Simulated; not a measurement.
Computed with an electronic-structure code on PBE0-D4/def2-TZVP structures; ΔE is electronic, products minus reactants. CCSD(T)/CBS is the MP2 limit (def2-TZVPP, def2-QZVPP) plus CCSD(T) − MP2 in def2-TZVPP, frozen cores. This one scheme is used for every species. DFT in def2-TZVPP. Each species was taken in one conformer, which may not be the lowest.

Reaction (substitution at a C–F bond): `N=C(O)F` + HCl → `N=C(O)Cl` + H–F

```json
{"level": "PBE-D4", "ΔE (kJ/mol)": "6.6", "difference from CCSD(T)/CBS": "2.7"}
{"level": "r2SCAN0-D4", "ΔE (kJ/mol)": "16.6", "difference from CCSD(T)/CBS": "12.7"}
{"level": "ωB97M-V", "ΔE (kJ/mol)": "16.5", "difference from CCSD(T)/CBS": "12.6"}
{"level": "PBE-QIDH", "ΔE (kJ/mol)": "11.6", "difference from CCSD(T)/CBS": "7.7"}
{"level": "PBE", "ΔE (kJ/mol)": "9.6", "difference from CCSD(T)/CBS": "5.7"}
{"level": "BLYP", "ΔE (kJ/mol)": "13.9", "difference from CCSD(T)/CBS": "10.0"}
{"level": "r2SCAN", "ΔE (kJ/mol)": "15.1", "difference from CCSD(T)/CBS": "11.2"}
{"level": "CCSD/def2-SVP", "ΔE (kJ/mol)": "34.2", "difference from CCSD(T)/CBS": "30.3"}
{"level": "HF/def2-TZVPP", "ΔE (kJ/mol)": "36.8", "difference from CCSD(T)/CBS": "32.9"}
{"level": "SCS-MP2/def2-TZVPP", "ΔE (kJ/mol)": "7.7", "difference from CCSD(T)/CBS": "3.8"}
{"level": "CCSD(T)/CBS", "ΔE (kJ/mol)": "3.9", "difference from CCSD(T)/CBS": "0"}
```

Largest T1 diagnostic among the species: 0.013.

From BLYP to BHLYP (50 % exact exchange), in def2-TZVPP and without D4, ΔE moves by +10.1 kJ/mol. Leaving LDA and LC-ωPBE aside and taking each functional with its dispersion term where it has one, the values, not all of them listed here, spread over 18.3 kJ/mol, from revPBE-D4 to CAM-B3LYP-D4. LDA lies +3.3 kJ/mol from PBE without D4. In def2-TZVPP, CCSD(T) changes the Hartree–Fock value by −25.4 kJ/mol (the triples alone add −4.7 kJ/mol) and MP2 changes it by −35.3 kJ/mol.

CCSD(T)/CBS has its own doubt, a few kJ/mol and more with outer-core shells, so smaller differences from it don't rank the levels.

Wall-clock times of runs on species here (2 to 6 atoms): PBE-D4/def2-TZVPP single point (4 runs), 0.2 to 1.8 s each; CAM-B3LYP-D4/def2-TZVPP single point (4 runs), 0.2 to 2.3 s each; revPBE-D4/def2-TZVPP single point (4 runs), 0.15 to 2 s each; LC-wPBE/def2-TZVPP single point (2 runs), 1.2 to 1.8 s each; PBE0-D4/def2-TZVP relaxation (4 runs), 0.65 to 20 s each; PBE0-D4/def2-TZVP vibrational analysis (4 runs), 1.2 to 58 s each. They ran on 2 threads of Arm Neoverse V1 or Arm Neoverse V2 (where recorded). Some hosts were shared, so the times are rough. The program was a development build.
